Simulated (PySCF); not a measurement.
# C₅H₇F: spin-spin couplings at several levels of theory

Aim: compute the spin-spin couplings of C₅H₇F (`F/C=C/C1CC1`) at several levels, and see how far they spread and what each costs.

The runs use PySCF 2.14.0, with density-fitted response routines of our own; the level of theory stands in each step. All values are computed, except where a source is named. Atoms are numbered from 0 throughout.

## Step 1: The starting structure

13 atoms, charge 0, multiplicity 1; geometry from: PBE0-D3(BJ)/def2-SVP.

Bonds of the start (Å): F0–C1 1.33, C1–C2 1.33, C2–C3 1.48, C3–C4 1.51, C4–C5 1.49, C5–C3 1.51, C1–H6 1.09, C2–H7 1.09, C3–H8 1.09, C4–H9 1.09, C4–H10 1.09, C5–H11 1.09, C5–H12 1.09.

## Step 2: J couplings: HF/pcJ-1

Job settings and geometry (Å):

```
{"job": {"kind": "j", "xc": "HF", "basis": "pcJ-1"}, "charge": 0, "multiplicity": 1}
F      3.003416     1.026755     0.366667
C      1.698030     0.754289     0.335089
C      1.220591    -0.344260    -0.244721
C     -0.208848    -0.728686    -0.339977
C     -1.284111     0.284392    -0.654235
C     -1.217734    -0.326756     0.705962
H      1.101254     1.526655     0.831286
H      1.953892    -1.018809    -0.696881
H     -0.358995    -1.718545    -0.778974
H     -0.957329     1.321377    -0.773903
H     -2.095503    -0.012381    -1.324443
H     -1.980445    -1.057119     0.988960
H     -0.856332     0.285387     1.537182
```

With the program's defaults for keys left out, this is: HF/pcJ-1 indirect spin-spin coupling, non-relativistic, gas phase.

Launch:

```
> OMP_NUM_THREADS=1 python probes_run.py task.json out
```

One launch serves the whole session: the jobs run in the order shown.

Log:

```text
final grid: 105248 points
cycle   1  E = -292.6908516786  dE =  1.401e+00  |g| = 5.653e-01  |ddm| = 2.831e+00
cycle   2  E = -292.7647443986  dE = -7.389e-02  |g| = 2.775e-01  |ddm| = 5.228e-01
cycle   3  E = -292.7777983461  dE = -1.305e-02  |g| = 7.349e-02  |ddm| = 1.965e-01
cycle   4  E = -292.7792243446  dE = -1.426e-03  |g| = 1.340e-02  |ddm| = 7.737e-02
cycle   5  E = -292.7792849544  dE = -6.061e-05  |g| = 4.270e-03  |ddm| = 1.717e-02
cycle   6  E = -292.7792929827  dE = -8.028e-06  |g| = 1.338e-03  |ddm| = 5.729e-03
cycle   7  E = -292.7792943698  dE = -1.387e-06  |g| = 6.074e-04  |ddm| = 2.532e-03
cycle   8  E = -292.7792945547  dE = -1.849e-07  |g| = 1.717e-04  |ddm| = 1.067e-03
cycle   9  E = -292.7792945776  dE = -2.289e-08  |g| = 7.006e-05  |ddm| = 3.859e-04
cycle  10  E = -292.7792945807  dE = -3.124e-09  |g| = 2.259e-05  |ddm| = 1.634e-04
cycle  11  E = -292.7792945811  dE = -3.665e-10  |g| = 7.695e-06  |ddm| = 5.593e-05
converged SCF energy = -292.7792945811

Indirect spin-spin couplings (Hz)
  i      j    bonds     total        FC       PSO       DSO        SD
  0 F    1 C    1  -8758.735 -5902.218    -3.984     0.654 -2853.187
  0 F    2 C    2   7579.374  5047.130   -19.738    -0.264  2552.246
  0 F    3 C    3  -2077.943 -1982.666    -2.349    -0.294   -92.634
  0 F    4 C    4   1101.698  1220.776     0.600    -0.217  -119.461
  0 F    5 C    4    827.260   927.525     0.496    -0.219  -100.542
  0 F    6 H    2   3213.516  3315.087     7.272    -1.701  -107.143
  0 F    7 H    3  -2874.771 -2952.530    -2.889    -0.206    80.854
  0 F    8 H    4    328.384   375.583     0.898    -1.252   -46.845
  0 F    9 H    5   -241.108  -245.731     0.367    -0.446     4.702
  0 F   10 H    5    -82.350   -47.621     1.255    -1.075   -34.909
  0 F   11 H    5    -50.534   -27.329     1.215    -1.082   -23.339
  0 F   12 H    5   -197.148  -195.400     0.265    -0.486    -1.527
  1 C    2 C    1   4590.324  4599.667    -9.584     0.241         -
  1 C    3 C    2  -1783.325 -1783.231    -0.104     0.009         -
  1 C    4 C    3   1090.584  1090.549     0.018     0.017         -
  1 C    5 C    3    830.073   830.051    -0.001     0.023         -
  1 C    6 H    1   3100.329  3099.706    -0.424     1.047         -
  1 C    7 H    2  -2668.880 -2667.037    -1.547    -0.296         -
  1 C    8 H    3    344.339   344.316     0.442    -0.418         -
  1 C    9 H    4   -219.946  -219.918    -0.340     0.312         -
  1 C   10 H    4    -42.997   -42.963     0.238    -0.272         -
  1 C   11 H    4    -24.797   -24.756     0.218    -0.259         -
  1 C   12 H    4   -174.985  -174.957    -0.374     0.345         -
  2 C    3 C    1   1656.688  1657.667    -1.234     0.255         -
  2 C    4 C    2   -960.392  -960.200    -0.182    -0.009         -
  2 C    5 C    2   -731.297  -731.137    -0.149    -0.011         -
  2 C    6 H    2  -2511.349 -2510.052    -0.863    -0.434         -
  2 C    7 H    1   2514.185  2513.138     0.158     0.888         -
  2 C    8 H    2   -301.131  -300.893    -0.113    -0.125         -
  2 C    9 H    3    198.779   198.879    -0.179     0.079         -
  2 C   10 H    3     41.007    41.060     0.312    -0.365         -
  2 C   11 H    3     25.028    25.086     0.311    -0.369         -
  2 C   12 H    3    159.146   159.299    -0.212     0.058         -
  3 C    4 C    1    413.722   414.512    -0.989     0.200         -
  3 C    5 C    1    322.824   323.636    -1.012     0.200         -
  3 C    6 H    3   1008.434  1008.375     0.055     0.005         -
  3 C    7 H    2   -930.537  -930.404     0.019    -0.152         -
  3 C    8 H    1    315.503   313.980     0.523     1.001         -
  3 C    9 H    2    -86.135   -86.244     0.340    -0.231         -
  3 C   10 H    2    -23.353   -23.439     0.366    -0.280         -
  3 C   11 H    2    -17.076   -17.160     0.359    -0.275         -
  3 C   12 H    2    -70.374   -70.485     0.349    -0.238         -
  4 C    5 C    1   -141.366  -140.243    -1.292     0.169         -
  4 C    6 H    4   -614.136  -614.145    -0.136     0.145         -
  4 C    7 H    3    568.056   568.089     0.347    -0.381         -
  4 C    8 H    2    -80.155   -80.237     0.366    -0.284         -
  4 C    9 H    1    245.424   244.105     0.507     0.812         -
  4 C   10 H    1    208.782   207.480     0.543     0.759         -
  4 C   11 H    2     -4.361    -4.396     0.405    -0.371         -
  4 C   12 H    2     28.567    28.555     0.353    -0.341         -
  5 C    6 H    4   -466.687  -466.716    -0.171     0.199         -
  5 C    7 H    3    433.972   434.005     0.382    -0.415         -
  5 C    8 H    2    -62.925   -63.002     0.363    -0.286         -
  5 C    9 H    2     26.912    26.894     0.357    -0.340         -
  5 C   10 H    2     -2.546    -2.580     0.405    -0.371         -
  5 C   11 H    1    203.592   202.272     0.555     0.765         -
  5 C   12 H    1    225.887   224.532     0.535     0.820         -
  6 H    7 H    3   1508.999  1509.501     2.662    -3.164         -
  6 H    8 H    4   -189.007  -188.922     1.694    -1.780         -
  6 H    9 H    5    123.687   123.546    -1.750     1.892         -
  6 H   10 H    5     24.014    24.069     1.008    -1.062         -
  6 H   11 H    5     13.701    13.749     0.931    -0.978         -
  6 H   12 H    5     98.271    98.060    -2.211     2.422         -
  7 H    8 H    3    183.638   183.667    -0.196     0.168         -
  7 H    9 H    4   -114.456  -114.337     1.205    -1.324         -
  7 H   10 H    4    -22.682   -22.608     1.283    -1.358         -
  7 H   11 H    4    -13.180   -13.108     1.377    -1.450         -
  7 H   12 H    4    -91.397   -91.270     1.367    -1.495         -
  8 H    9 H    3     21.128    21.187     2.628    -2.686         -
  8 H   10 H    3     14.203    14.275     0.134    -0.206         -
  8 H   11 H    3     13.191    13.264     0.119    -0.192         -
  8 H   12 H    3     18.381    18.438     2.630    -2.688         -
  9 H   10 H    2    -18.476   -18.579     3.002    -2.899         -
  9 H   11 H    3      7.582     7.651     2.692    -2.761         -
  9 H   12 H    3      4.705     4.781     0.214    -0.291         -
 10 H   11 H    3     12.250    12.346     0.394    -0.490         -
 10 H   12 H    3      6.924     6.996     2.672    -2.743         -
 11 H   12 H    2    -17.890   -17.999     2.976    -2.867         -
```

Wall time 34 s (1 thread of Arm Neoverse V1, shared host); peak memory 0.89 GiB.

A normal end doesn't make this result sound: the reference is near a triplet instability, so Fermi-contact and spin-dipole terms are unreliable.

## Step 3: J couplings: LDA/pcJ-1

Settings changed since step 2:

```diff
@@ -1,2 +1,2 @@
-{"job": {"kind": "j", "xc": "HF", "basis": "pcJ-1"}, "charge": 0, "multiplicity": 1}
+{"job": {"kind": "j", "xc": "LDA", "basis": "pcJ-1"}, "charge": 0, "multiplicity": 1}
 F      3.003416     1.026755     0.366667
```

With the program's defaults for keys left out, this is: LDA/pcJ-1 indirect spin-spin coupling, non-relativistic, gas phase.

Log:

```text
coarse grid: 10856 points
cycle   1  E = -291.9490964614  dE =  5.706e-01  |g| = 6.178e-01  |ddm| = 2.957e+00
cycle   2  E = -291.7735579720  dE =  1.755e-01  |g| = 1.034e+00  |ddm| = 1.305e+00
cycle   3  E = -292.0203816286  dE = -2.468e-01  |g| = 2.414e-01  |ddm| = 9.907e-01
cycle   4  E = -292.0332453500  dE = -1.286e-02  |g| = 1.168e-01  |ddm| = 3.138e-01
cycle   5  E = -292.0360298343  dE = -2.784e-03  |g| = 3.437e-02  |ddm| = 1.042e-01
cycle   6  E = -292.0362815827  dE = -2.517e-04  |g| = 6.550e-03  |ddm| = 3.033e-02
cycle   7  E = -292.0362893885  dE = -7.806e-06  |g| = 2.240e-03  |ddm| = 7.003e-03
final grid: 105248 points
cycle   8  E = -292.0910913565  dE = -1.680e-04  |g| = 8.209e-03  |ddm| = 2.391e-02
cycle   9  E = -292.0910662558  dE =  2.510e-05  |g| = 1.349e-02  |ddm| = 1.462e-02
cycle  10  E = -292.0911025344  dE = -3.628e-05  |g| = 1.574e-03  |ddm| = 1.008e-02
cycle  11  E = -292.0911024034  dE =  1.310e-07  |g| = 1.520e-03  |ddm| = 2.104e-03
cycle  12  E = -292.0911029589  dE = -5.555e-07  |g| = 4.133e-04  |ddm| = 1.422e-03
cycle  13  E = -292.0911029968  dE = -3.787e-08  |g| = 4.165e-05  |ddm| = 3.567e-04
cycle  14  E = -292.0911029972  dE = -3.538e-10  |g| = 1.696e-05  |ddm| = 5.214e-05
converged SCF energy = -292.0911029972

Indirect spin-spin couplings (Hz)
  i      j    bonds     total        FC       PSO       DSO        SD
  0 F    1 C    1   -340.744  -333.533    -9.629     0.655     1.762
  0 F    2 C    2     -4.523     9.575   -24.271    -0.265    10.438
  0 F    3 C    3      7.319    10.697    -3.379    -0.296     0.298
  0 F    5 C    4     -0.321    -0.068     0.718    -0.220    -0.751
  0 F    6 H    2     69.515    66.326     6.598    -1.683    -1.727
  0 F    7 H    3     24.034    29.514    -4.374    -0.196    -0.909
  0 F    8 H    4      0.694     1.492     0.611    -1.251    -0.158
  0 F   10 H    5      0.287     0.267     1.344    -1.075    -0.249
  0 F   12 H    5     -0.451    -0.042     0.181    -0.492    -0.099
  1 C    2 C    1     74.760    83.341    -8.832     0.251         -
  1 C    3 C    2      5.775     5.819    -0.053     0.009         -
  1 C    4 C    3      1.150     1.103     0.030     0.017         -
  1 C    5 C    3      2.231     2.208    -0.000     0.024         -
  1 C    6 H    1    152.435   151.650    -0.333     1.118         -
  1 C    7 H    2     -5.102    -3.403    -1.412    -0.287         -
  1 C    8 H    3      7.926     7.888     0.454    -0.416         -
  1 C    9 H    4     -0.261    -0.258    -0.316     0.313         -
  1 C   10 H    4     -0.252    -0.231     0.250    -0.271         -
  1 C   11 H    4     -0.241    -0.213     0.230    -0.258         -
  1 C   12 H    4     -0.170    -0.180    -0.336     0.346         -
  2 C    3 C    1     43.842    45.152    -1.571     0.260         -
  2 C    4 C    2     -1.486    -1.239    -0.239    -0.009         -
  2 C    5 C    2     -1.496    -1.286    -0.199    -0.010         -
  2 C    6 H    2     12.833    14.065    -0.807    -0.424         -
  2 C    7 H    1    123.821   122.321     0.558     0.941         -
  2 C    8 H    2      0.319     0.609    -0.172    -0.118         -
  2 C    9 H    3      4.706     4.808    -0.183     0.081         -
  2 C   10 H    3      2.349     2.408     0.305    -0.364         -
  2 C   11 H    3      2.320     2.381     0.307    -0.368         -
  2 C   12 H    3      4.447     4.603    -0.216     0.060         -
  3 C    4 C    1      4.021     4.598    -0.780     0.203         -
  3 C    5 C    1      4.507     5.119    -0.815     0.203         -
  3 C    6 H    3      2.547     2.473     0.067     0.007         -
  3 C    7 H    2      4.234     4.424    -0.044    -0.147         -
  3 C    8 H    1    131.566   129.899     0.634     1.033         -
  3 C    9 H    2     -1.214    -1.359     0.370    -0.225         -
  3 C   10 H    2     -0.026    -0.142     0.390    -0.275         -
  3 C   11 H    2      0.003    -0.107     0.381    -0.271         -
  3 C   12 H    2     -1.233    -1.377     0.376    -0.232         -
  4 C    5 C    1      4.319     5.291    -1.144     0.172         -
  4 C    6 H    4     -0.648    -0.646    -0.148     0.146         -
  4 C    7 H    3      1.463     1.504     0.338    -0.379         -
  4 C    8 H    2     -0.200    -0.308     0.386    -0.278         -
  4 C    9 H    1    132.136   130.618     0.669     0.850         -
  4 C   10 H    1    132.372   130.850     0.726     0.796         -
  4 C   11 H    2     -1.152    -1.204     0.418    -0.367         -
  4 C   12 H    2      0.115     0.087     0.364    -0.337         -
  5 C    6 H    4     -0.333    -0.356    -0.176     0.200         -
  5 C    7 H    3      2.464     2.506     0.372    -0.413         -
  5 C    8 H    2     -0.181    -0.281     0.380    -0.280         -
  5 C    9 H    2      0.095     0.060     0.370    -0.335         -
  5 C   10 H    2     -1.100    -1.153     0.420    -0.367         -
  5 C   11 H    1    132.553   131.010     0.742     0.801         -
  5 C   12 H    1    131.350   129.775     0.717     0.858         -
  6 H    7 H    3      8.576     9.036     2.687    -3.147         -
  6 H    8 H    4     -0.357    -0.284     1.697    -1.770         -
  6 H   10 H    5     -0.175    -0.123     1.006    -1.057         -
  6 H   11 H    5     -0.178    -0.133     0.929    -0.973         -
  7 H    8 H    3      7.914     7.962    -0.244     0.196         -
  7 H    9 H    4     -0.173    -0.058     1.201    -1.316         -
  7 H   12 H    4     -0.265    -0.141     1.363    -1.487         -
  8 H    9 H    3      4.420     4.463     2.626    -2.669         -
  8 H   10 H    3      7.839     7.891     0.130    -0.183         -
  8 H   11 H    3      7.954     8.009     0.114    -0.169         -
  8 H   12 H    3      4.674     4.716     2.628    -2.670         -
  9 H   10 H    2     -2.820    -2.984     3.013    -2.849         -
  9 H   11 H    3      6.143     6.198     2.692    -2.747         -
  9 H   12 H    3      8.746     8.800     0.211    -0.265         -
 10 H   11 H    3      8.905     8.979     0.392    -0.467         -
 10 H   12 H    3      5.928     5.985     2.672    -2.729         -
 11 H   12 H    2     -3.077    -3.250     2.989    -2.816         -
```

Run time: 21 s. Hardware: 1 thread of Arm Neoverse V1, shared host; peak memory 0.82 GiB.

Couplings of 1 Hz or more over one to four bonds, nine at most for each number, with means over like pairs (isotopes 13C, 19F, 1H):

| pair | bonds | J (Hz) | Fermi contact (Hz) | dihedral (°) |
| --- | --- | --- | --- | --- |
| F0–C1 | 1 | -340.7 | -333.5 | – |
| C1–H6 | 1 | 152.4 | 151.7 | – |
| C4–H10 | 1 | 132.5 | 130.9 | – |
| C4–H9 | 1 | 131.7 | 130.2 | – |
| C3–H8 | 1 | 131.6 | 129.9 | – |
| C2–H7 | 1 | 123.8 | 122.3 | – |
| C1–C2 | 1 | 74.8 | 83.3 | – |
| C2–C3 | 1 | 43.8 | 45.2 | – |
| C4–C5 | 1 | 4.3 | 5.3 | – |
| F0–H6 | 2 | 69.5 | 66.3 | – |
| C2–H6 | 2 | 12.8 | 14.1 | – |
| C1–C3 | 2 | 5.8 | 5.8 | – |
| C1–H7 | 2 | -5.1 | -3.4 | – |
| F0–C2 | 2 | -4.5 | 9.6 | – |
| C3–H7 | 2 | 4.2 | 4.4 | – |
| H9–H10 | 2 | -2.9 | -3.1 | – |
| C2–C4 | 2 | -1.5 | -1.3 | – |
| C3–H9 | 2 | -1.2 | -1.4 | – |
| F0–H7 | 3 | 24.0 | 29.5 | 0 |
| H10–H11 | 3 | 8.9 | 9.0 | 0 |
| H9–H12 | 3 | 8.7 | 8.8 | 1 |
| H6–H7 | 3 | 8.6 | 9.0 | -180 |
| C1–H8 | 3 | 7.9 | 7.9 | -175 |
| H7–H8 | 3 | 7.9 | 8.0 | 6 |
| H8–H10 | 3 | 7.9 | 8.0 | -3 |
| F0–C3 | 3 | 7.3 | 10.7 | -180 |
| H9–H11 | 3 | 6.0 | 6.1 | 146 |

The spin-dipole term was solved for some atoms only; pairs without it lack that part.

## Step 4: Spin-spin couplings: PBE/pcJ-1

Settings changed since step 3:

```diff
@@ -1,2 +1,2 @@
-{"job": {"kind": "j", "xc": "LDA", "basis": "pcJ-1"}, "charge": 0, "multiplicity": 1}
+{"job": {"kind": "j", "xc": "PBE", "basis": "pcJ-1"}, "charge": 0, "multiplicity": 1}
 F      3.003416     1.026755     0.366667
```

Method: PBE/pcJ-1 indirect spin-spin coupling, non-relativistic, gas phase.

Log:

```text
coarse grid: 10856 points
cycle   1  E = -294.0376298596  dE =  6.004e-01  |g| = 6.043e-01  |ddm| = 2.947e+00
cycle   2  E = -293.8820377926  dE =  1.556e-01  |g| = 1.001e+00  |ddm| = 1.283e+00
cycle   3  E = -294.1078073546  dE = -2.258e-01  |g| = 2.222e-01  |ddm| = 9.375e-01
cycle   4  E = -294.1193798950  dE = -1.157e-02  |g| = 9.236e-02  |ddm| = 2.728e-01
cycle   5  E = -294.1210988828  dE = -1.719e-03  |g| = 3.096e-02  |ddm| = 8.583e-02
cycle   6  E = -294.1213010674  dE = -2.022e-04  |g| = 5.922e-03  |ddm| = 2.715e-02
cycle   7  E = -294.1213074302  dE = -6.363e-06  |g| = 2.022e-03  |ddm| = 6.382e-03
final grid: 105248 points
cycle   8  E = -294.1790763721  dE = -1.731e-04  |g| = 1.605e-02  |ddm| = 3.281e-02
cycle   9  E = -294.1789570586  dE =  1.193e-04  |g| = 2.919e-02  |ddm| = 3.388e-02
cycle  10  E = -294.1791321764  dE = -1.751e-04  |g| = 4.000e-03  |ddm| = 2.315e-02
cycle  11  E = -294.1791349414  dE = -2.765e-06  |g| = 1.482e-03  |ddm| = 4.378e-03
cycle  12  E = -294.1791353281  dE = -3.867e-07  |g| = 8.033e-04  |ddm| = 1.732e-03
cycle  13  E = -294.1791354869  dE = -1.588e-07  |g| = 1.206e-04  |ddm| = 6.697e-04
cycle  14  E = -294.1791354899  dE = -3.013e-09  |g| = 4.133e-05  |ddm| = 1.362e-04
cycle  15  E = -294.1791354903  dE = -3.879e-10  |g| = 7.744e-06  |ddm| = 3.984e-05
converged SCF energy = -294.1791354903

Indirect spin-spin couplings (Hz)
  i      j    bonds     total        FC       PSO       DSO        SD
  0 F    1 C    1   -354.526  -343.196   -11.111     0.659    -0.878
  0 F    2 C    2      4.995    15.638   -23.262    -0.264    12.883
  0 F    3 C    3      7.376    10.531    -3.124    -0.296     0.264
  0 F    4 C    4      1.223     1.663     0.808    -0.217    -1.030
  0 F    5 C    4      0.679     1.071     0.686    -0.220    -0.858
  0 F    6 H    2     80.385    77.814     6.317    -1.685    -2.062
  0 F    7 H    3     20.595    25.979    -4.316    -0.197    -0.872
  0 F    8 H    4      1.315     2.112     0.646    -1.252    -0.191
  0 F   10 H    5      0.469     0.497     1.325    -1.075    -0.278
  0 F   11 H    5      0.246     0.257     1.271    -1.082    -0.200
  0 F   12 H    5     -0.472    -0.045     0.170    -0.491    -0.107
  1 C    2 C    1     87.567    95.817    -8.502     0.252         -
  1 C    3 C    2      5.284     5.322    -0.047     0.009         -
  1 C    4 C    3      2.367     2.320     0.030     0.017         -
  1 C    5 C    3      3.157     3.130     0.003     0.024         -
  1 C    6 H    1    179.468   178.698    -0.343     1.112         -
  1 C    7 H    2     -7.267    -5.595    -1.385    -0.286         -
  1 C    8 H    3      9.201     9.164     0.454    -0.417         -
  1 C    9 H    4     -0.298    -0.300    -0.312     0.313         -
  1 C   12 H    4     -0.199    -0.212    -0.333     0.346         -
  2 C    3 C    1     54.728    56.030    -1.562     0.260         -
  2 C    4 C    2     -2.246    -2.015    -0.223    -0.008         -
  2 C    5 C    2     -2.161    -1.966    -0.185    -0.010         -
  2 C    6 H    2     13.763    14.992    -0.805    -0.425         -
  2 C    7 H    1    147.037   145.549     0.551     0.938         -
  2 C    8 H    2     -0.623    -0.341    -0.163    -0.119         -
  2 C    9 H    3      5.364     5.463    -0.180     0.082         -
  2 C   10 H    3      2.660     2.716     0.308    -0.364         -
  2 C   11 H    3      2.632     2.688     0.311    -0.368         -
  2 C   12 H    3      5.099     5.249    -0.210     0.061         -
  3 C    4 C    1      9.819    10.389    -0.772     0.203         -
  3 C    5 C    1     10.311    10.913    -0.805     0.203         -
  3 C    6 H    3      2.789     2.719     0.063     0.007         -
  3 C    7 H    2      3.887     4.078    -0.043    -0.148         -
  3 C    8 H    1    155.166   153.528     0.608     1.030         -
  3 C    9 H    2     -2.289    -2.432     0.368    -0.225         -
  3 C   10 H    2     -1.076    -1.189     0.389    -0.275         -
  3 C   11 H    2     -1.063    -1.171     0.379    -0.271         -
  3 C   12 H    2     -2.300    -2.441     0.374    -0.232         -
  4 C    5 C    1     10.382    11.329    -1.120     0.172         -
  4 C    6 H    4     -0.996    -0.996    -0.146     0.146         -
  4 C    7 H    3      1.916     1.957     0.338    -0.379         -
  4 C    8 H    2     -1.324    -1.426     0.381    -0.278         -
  4 C    9 H    1    155.785   154.319     0.622     0.844         -
  4 C   10 H    1    155.706   154.227     0.688     0.792         -
  4 C   11 H    2     -2.317    -2.368     0.417    -0.366         -
  4 C   12 H    2     -1.022    -1.051     0.366    -0.337         -
  5 C    6 H    4     -0.603    -0.628    -0.176     0.200         -
  5 C    7 H    3      3.060     3.102     0.372    -0.414         -
  5 C    8 H    2     -1.300    -1.396     0.376    -0.281         -
  5 C    9 H    2     -1.033    -1.069     0.371    -0.335         -
  5 C   10 H    2     -2.237    -2.289     0.419    -0.367         -
  5 C   11 H    1    155.857   154.357     0.703     0.797         -
  5 C   12 H    1    154.987   153.471     0.663     0.853         -
  6 H    7 H    3     11.493    11.951     2.693    -3.152         -
  6 H    8 H    4     -0.428    -0.356     1.700    -1.771         -
  6 H    9 H    5      0.166     0.031    -1.757     1.892         -
  6 H   10 H    5     -0.188    -0.138     1.008    -1.058         -
  6 H   11 H    5     -0.209    -0.166     0.931    -0.974         -
  7 H    8 H    3      8.914     8.961    -0.239     0.192         -
  7 H    9 H    4     -0.178    -0.066     1.204    -1.317         -
  7 H   12 H    4     -0.294    -0.173     1.367    -1.488         -
  8 H    9 H    3      5.375     5.416     2.630    -2.672         -
  8 H   10 H    3      9.181     9.229     0.136    -0.184         -
  8 H   11 H    3      9.337     9.387     0.121    -0.170         -
  8 H   12 H    3      5.651     5.692     2.632    -2.673         -
  9 H   10 H    2     -4.636    -4.809     3.031    -2.858         -
  9 H   11 H    3      7.256     7.309     2.696    -2.749         -
  9 H   12 H    3     10.028    10.078     0.217    -0.267         -
 10 H   11 H    3     10.318    10.388     0.398    -0.468         -
 10 H   12 H    3      7.010     7.065     2.676    -2.731         -
 11 H   12 H    2     -4.960    -5.141     3.007    -2.825         -
```

Wall time 30 s (1 thread of Arm Neoverse V1, shared host); peak memory 0.82 GiB.

Key values: J(F0,C1) -354.5 Hz, J(C1,H6) 179.5 Hz, J(C4,H10) 155.8 Hz (means over like pairs).

[end of part 1 of 4]
